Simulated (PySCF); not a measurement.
Isomers of C6H12, from PBE0-D3(BJ)/def2-TZVP geometry optimisation, gas phase in PySCF 2.14.0. One conformer each, no zero-point energy, no frequencies.

Question: Which is lowest in electronic energy at this level?
A. `[CH3:1][CH:2]1[CH2:3][CH2:4][CH2:5][CH2:6]1` with C1–C2–C3–C4 135°, C2–C3–C4–C5 16°, C3–C4–C5–C6 -36°, C4–C5–C6–C2 42°: A = 6137, B = 3009, C = 2285 MHz, dipole 0.11 D
B. `[CH3:1][CH2:2]/[CH:3]=[CH:4]/[CH2:5][CH3:6]` with C1–C2–C3–C4 -119°, C3–C4–C5–C6 -119° (trans-3-hexene): A = 9427, B = 1372, C = 1296 MHz, dipole 0.01 D
C. `[CH2:1]=[CH:2][CH2:3][CH:4]([CH3:5])[CH3:6]` with C1–C2–C3–C4 -120°, C2–C3–C4–C5 63° (4-methyl-1-pentene): A = 6872, B = 1993, C = 1714 MHz, dipole 0.40 D

Answer: A. That is `CC1CCCC1` (methylcyclopentane), 16.5 kcal/mol below the next.

| SMILES | mapped SMILES | E (Eh) | relative (kcal/mol) | relative (kJ/mol) | dipole (D) |
| --- | --- | --- | --- | --- | --- |
| CC1CCCC1 | [CH3:1][CH:2]1[CH2:3][CH2:4][CH2:5][CH2:6]1 | -235.67274 | 0.0 | 0.0 | 0.11 |
| CC/C=C/CC | [CH3:1][CH2:2]/[CH:3]=[CH:4]/[CH2:5][CH3:6] | -235.64650 | 16.5 | 68.9 | 0.01 |
| C=CCC(C)C | [CH2:1]=[CH:2][CH2:3][CH:4]([CH3:5])[CH3:6] | -235.64402 | 18.0 | 75.4 | 0.40 |

As drawn, the highest has a C=C bond outside aromatic rings, which the lowest lacks.

Time and hardware: 3 timed runs behind this (PBE0-D3(BJ)/def2-TZVP geometry optimisation; inputs of 18 atoms) took 2.6 to 8 min of wall time each, on 2 threads of various Intel Xeon processors. The hosts were shared, so the times are rough.
